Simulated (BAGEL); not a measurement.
**SiH2Cl2 (SiCl2H2) at FCI/STO-3G (density fitting with qzvpp-jkfit)**

Aim: the vertical electron affinity of SiH2Cl2 (SiCl2H2) at FCI/STO-3G (density fitting with qzvpp-jkfit), from 2 runs. 

The calculation is run with BAGEL 1.2.2.

## Step 1: Starting point

The species is SiH2Cl2 (5 atoms), meant as a singlet with charge 0. SMILES: `[H][Si]([H])(Cl)Cl`. Geometry: relaxed at GFN2-xTB.

Bond lengths: Si1–Cl2 2.009 Å, Si1–Cl3 2.010 Å, Si1–H4 1.455 Å, Si1–H5 1.455 Å. Angles: Cl2–Si1–Cl3 109.6°, Cl2–Si1–H4 108.7°, Cl2–Si1–H5 108.7°, Cl3–Si1–H4 108.7°, Cl3–Si1–H5 108.7°, H4–Si1–H5 112.4°.

## Step 2: The energy at FCI/STO-3G (density fitting with qzvpp-jkfit)

Contents of input.json:

```json
{ "bagel" : [

{
  "title" : "molecule",
  "basis" : "sto-3g",
  "df_basis" : "qzvpp-jkfit",
  "angstrom" : true,
  "geometry" : [
    { "atom" : "Si", "xyz" : [   -0.114410,    0.000100,   -0.080100 ] },
    { "atom" : "Cl", "xyz" : [   -0.106910,   -0.020950,    1.929170 ] },
    { "atom" : "Cl", "xyz" : [    1.776060,    0.014740,   -0.761640 ] },
    { "atom" : "H", "xyz" : [   -0.781060,    1.211900,   -0.531030 ] },
    { "atom" : "H", "xyz" : [   -0.773670,   -1.205780,   -0.556400 ] }
  ]
},
{ "title" : "hf", "charge" : 0 },
{ "title" : "fci", "nstate" : 1, "charge" : 0, "ncore" : 15 }

]}
```

Command:

```bash
$ BAGEL_NUM_THREADS=1 BAGEL input.json > input.out
```

The program printed:

```text
* using 1 threads per process

  ===============================================================
  ===============================================================

  *** Geometry ***

  { "atom" : "Si", "xyz" : [     -0.216204,      0.000189,     -0.151367 ] },
  { "atom" : "Cl", "xyz" : [     -0.202031,     -0.039590,      3.645603 ] },
  { "atom" : "Cl", "xyz" : [      3.356267,      0.027855,     -1.439291 ] },
  { "atom" : "H", "xyz" : [     -1.475989,      2.290159,     -1.003501 ] },
  { "atom" : "H", "xyz" : [     -1.462024,     -2.278594,     -1.051444 ] },

  Number of auxiliary basis functions:      420

  Since a DF basis is specified, we compute 2- and 3-index integrals:
    o Being stored without compression. Storage requirement is 0.003 GB

  Number of basis functions:       29
  Number of electrons      :       50

    * METHOD: MOLECULE                             0.09

  *** RHF ***

  === Nuclear Repulsion ===
   195.0165139934

      * DIIS with orbital gradients will be used.

  === RHF iteration (sto-3g) ===
      0      -1195.96473179          0.01136426           0.01
      1      -1196.02590674          0.00172589           0.01
      2      -1196.02711640          0.00037507           0.01
      3      -1196.02722482          0.00004537           0.01
      4      -1196.02722668          0.00000545           0.01
      5      -1196.02722670          0.00000051           0.01
      6      -1196.02722670          0.00000011           0.01
      7      -1196.02722670          0.00000003           0.01
      8      -1196.02722670          0.00000000           0.01
    * SCF iteration converged.

    * Permanent dipole moment:
           (    0.931533,    -0.002419,     0.651782) a.u.

    * METHOD: HF                                   0.18

  ---------------------------
        FCI calculation
  ---------------------------

  Performs exactly the same way as Knowles & Handy 1984 CPL

  o alpha-beta strings
      length:          2002
  o size of the space
      determinant space:  1002001
      spin-adapted space: 273273

  o single displacement lists (alpha)
      length:         50050
  o single displacement lists (beta)
      length:         50050

     guess   0:   closed 1111111111....       open ..............

  === FCI iteration ===

      0  0     -1196.02722670     2.93e-04      1.89
      1  0     -1196.08388158     1.03e-04      1.77
      2  0     -1196.08849217     3.98e-05      1.75
      3  0     -1196.08907049     1.38e-05      1.76
      4  0     -1196.08912671     5.00e-06      1.91
      5  0     -1196.08913411     1.71e-06      1.81
      6  0     -1196.08913485     5.87e-07      1.75
      7  0     -1196.08913494     1.91e-07      1.79
      8  0     -1196.08913495     5.98e-08      1.98
      9  0     -1196.08913495     2.04e-08      1.92
     10  0     -1196.08913495     6.66e-09      1.91
     11  0     -1196.08913495     2.53e-09      2.03
     12  0     -1196.08913495     8.69e-10      2.05
     13  0     -1196.08913495     2.80e-10      1.98
     14  0 *   -1196.08913495     9.24e-11      1.83

     * ci vector, state   0, <S^2> = 0.0000
       2222222222....    -0.9765604340

    * METHOD: FCI                                 28.70

  ===============================================================
```

Wall time 29 s (1 thread of Arm Neoverse V2, shared host); peak memory 1.9 GiB.

## Step 3: The doublet anion

Contents of job.json:

```json
{ "bagel": [

{
  "title": "molecule",
  "basis": "sto-3g",
  "df_basis": "qzvpp-jkfit",
  "angstrom": true,
  "geometry": [
    { "atom": "Si", "xyz": [   -0.114410,    0.000100,   -0.080100 ] },
    { "atom": "Cl", "xyz": [   -0.106910,   -0.020950,    1.929170 ] },
    { "atom": "Cl", "xyz": [    1.776060,    0.014740,   -0.761640 ] },
    { "atom": "H", "xyz": [   -0.781060,    1.211900,   -0.531030 ] },
    { "atom": "H", "xyz": [   -0.773670,   -1.205780,   -0.556400 ] }
  ]
},
{
  "title": "hf"
},
{
  "title": "fci",
  "nstate": 1,
  "charge": -1,
  "ncore": 15,
  "nspin": 1
}

]}
```

Command:

```bash
$ BAGEL_NUM_THREADS=1 BAGEL job.json > job.out
```

The program printed:

```text
* using 1 threads per process

  ===============================================================
  ===============================================================

  *** Geometry ***

  { "atom" : "Si", "xyz" : [     -0.216204,      0.000189,     -0.151367 ] },
  { "atom" : "Cl", "xyz" : [     -0.202031,     -0.039590,      3.645603 ] },
  { "atom" : "Cl", "xyz" : [      3.356267,      0.027855,     -1.439291 ] },
  { "atom" : "H", "xyz" : [     -1.475989,      2.290159,     -1.003501 ] },
  { "atom" : "H", "xyz" : [     -1.462024,     -2.278594,     -1.051444 ] },

  Number of auxiliary basis functions:      420

  Since a DF basis is specified, we compute 2- and 3-index integrals:
    o Being stored without compression. Storage requirement is 0.003 GB

  Number of basis functions:       29
  Number of electrons      :       50

    * METHOD: MOLECULE                             0.09

  *** RHF ***

  === Nuclear Repulsion ===
   195.0165139934

      * DIIS with orbital gradients will be used.

  === RHF iteration (sto-3g) ===
      0      -1195.96473179          0.01136426           0.01
      1      -1196.02590674          0.00172589           0.01
      2      -1196.02711640          0.00037507           0.01
      3      -1196.02722482          0.00004537           0.01
      4      -1196.02722668          0.00000545           0.01
      5      -1196.02722670          0.00000051           0.01
      6      -1196.02722670          0.00000011           0.01
      7      -1196.02722670          0.00000003           0.01
      8      -1196.02722670          0.00000000           0.01
    * SCF iteration converged.

    * Permanent dipole moment:
           (    0.931533,    -0.002419,     0.651782) a.u.

    * METHOD: HF                                   0.18

  ---------------------------
        FCI calculation
  ---------------------------

  Performs exactly the same way as Knowles & Handy 1984 CPL

  o alpha-beta strings
      length:          1365
  o size of the space
      determinant space:  364364
      spin-adapted space: 182182

  o single displacement lists (alpha)
      length:         16016
  o single displacement lists (beta)
      length:         50050

     guess   0:   closed 1111111111....       open ..........1...

  === FCI iteration ===

      0  0     -1195.71388944     4.90e-04      0.61
      1  0     -1195.77244450     1.89e-04      0.60
      2  0     -1195.77895419     6.71e-05      0.61
      3  0     -1195.77960484     2.39e-05      0.62
      4  0     -1195.77967996     8.83e-06      0.62
      5  0     -1195.77968934     3.03e-06      0.63
      6  0     -1195.77969030     1.07e-06      0.62
      7  0     -1195.77969042     3.57e-07      0.64
      8  0     -1195.77969043     1.29e-07      0.69
      9  0     -1195.77969043     5.38e-08      0.71
     10  0     -1195.77969043     2.53e-08      0.66
     11  0     -1195.77969043     1.11e-08      0.69
     12  0     -1195.77969043     4.59e-09      0.71
     13  0     -1195.77969043     2.03e-09      0.73
     14  0     -1195.77969043     1.33e-09      0.74
     15  0     -1195.77969043     9.63e-10      0.74
     16  0     -1195.77969043     4.76e-10      0.74
     17  0     -1195.77969043     1.85e-10      0.75
     18  0 *   -1195.77969043     6.22e-11      0.69

     * ci vector, state   0, <S^2> = 0.7500
       2222222222a...     0.9731222694
       222a222222a..b     0.0579221215
       22a22222222...    -0.0520376374

    * METHOD: FCI                                 12.98

  ===============================================================
```

Run time: 14 s. Hardware: 1 thread of Arm Neoverse V2, shared host; peak memory 0.73 GiB.

## Step 4: Outcome

At FCI/STO-3G (density fitting with qzvpp-jkfit), 15 core orbitals frozen:

| quantity | value |
| --- | --- |
| singlet SiH2Cl2: total energy | -1196.08913 Eh |
| doublet anion: total energy | -1195.77969 Eh |
| vertical electron affinity (to the doublet anion) | -8.420 eV |

In words: The anion lies 8.42 eV (194 kcal/mol) above the neutral: the electron isn't bound at this level, and such a value depends on the basis. Without diffuse functions anions come out too high. In a minimal basis such a difference can be off by several eV, whatever the method.
